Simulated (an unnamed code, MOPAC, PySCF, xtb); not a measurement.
Energy landscape of CH2, singlet (an excited state: the ground state is a triplet): symmetric bend, bond length relaxed. Scanned: H-C-H angle. Other coordinates (C-H bond length) were minimised at PBE0/def2-TZVP.

- GFN1-xTB (xtb)
- RHF/3-21G = restricted Hartree-Fock/3-21G run with PySCF
- PM3, restricted, heats of formation (MOPAC)
- FCI/cc-pVDZ = full CI/cc-pVDZ, frozen core in the unnamed code

Energies relative to the lowest point of each profile, in kJ/mol; the last columns give the difference from FCI:

| a / ° | GFN1-xTB | RHF/3-21G | PM3 | FCI/cc-pVDZ | GFN1-xTB − FCI/cc-pVDZ | RHF/3-21G − FCI/cc-pVDZ | PM3 − FCI/cc-pVDZ |
|---|---|---|---|---|---|---|---|
| 173.44 | 103.3 | 131.5 | 101.7 | 125.3 | -22.0 | 6.2 | -23.7 |
| 165.83 | 98.5 | 123.8 | 95.9 | 121.2 | -22.6 | 2.6 | -25.3 |
| 154.20 | 79.5 | 102.0 | 79.6 | 105.4 | -25.9 | -3.4 | -25.7 |
| 147.86 | 65.3 | 86.1 | 67.7 | 91.6 | -26.2 | -5.4 | -23.8 |
| 139.15 | 45.1 | 62.1 | 49.5 | 68.8 | -23.8 | -6.8 | -19.3 |
| 133.44 | 32.4 | 46.2 | 37.5 | 53.2 | -20.8 | -7.0 | -15.8 |
| 122.07 | 11.7 | 18.6 | 16.2 | 25.1 | -13.4 | -6.5 | -8.9 |
| 117.87 | 6.2 | 10.8 | 10.0 | 16.7 | -10.5 | -5.9 | -6.7 |
| 109.76 | 0.0 | 1.0 | 1.8 | 4.9 | -4.9 | -3.9 | -3.1 |
| 101.08 | 0.9 | 0.0 | 0.0 | 0.0 | 0.9 | 0.0 | 0.0 |
| 91.07 | 13.7 | 13.5 | 9.8 | 5.9 | 7.8 | 7.6 | 3.9 |
| 83.90 | 31.8 | 33.8 | 26.0 | 18.4 | 13.4 | 15.4 | 7.6 |
| 77.18 | 56.6 | 61.4 | 48.1 | 36.9 | 19.6 | 24.4 | 11.2 |
| 67.63 | 106.1 | 114.0 | 88.4 | 75.0 | 31.1 | 39.0 | 13.4 |
| 60 | 158.8 | 165.8 | 125.9 | 115.7 | 43.1 | 50.1 | 10.2 |

GFN1-xTB is furthest from FCI/cc-pVDZ at 60 (43.1 kJ/mol, above); its mean absolute difference over the points is 19.1 kJ/mol.

RHF/3-21G is furthest from FCI/cc-pVDZ at 60 (50.1 kJ/mol, above); its mean absolute difference over the points is 12.3 kJ/mol.

PM3 is furthest from FCI/cc-pVDZ at 154.20 (-25.7 kJ/mol, below); its mean absolute difference over the points is 13.2 kJ/mol.

The scan ran from 180.0 to 60.0; beyond the range shown the relaxed coordinates jump or full CI changes its symmetry label.
